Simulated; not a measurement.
hcp Zn, treated with PBEsol-D3(BJ) (PAW).

Run with plane-wave cutoff 520 eV, 24×24×12 k mesh (along the axes of the cell as run), Fermi–Dirac smearing 0.05 eV, scalar-relativistic PAW data made under PBE.

Properties against volume:

Shape and atoms are relaxed at each volume.

```tsv
V (Å³/atom)	P (GPa)	c (Å)	a (Å)
12.775	4.74	4.383	2.595
13.041	2.20	4.426	2.609
13.307	-0.01	4.476	2.620
13.573	-1.71	4.567	2.620
13.839	-2.28	4.784	2.585
```

Note: the bulk modulus comes from volumes at which shape and atoms were relaxed.
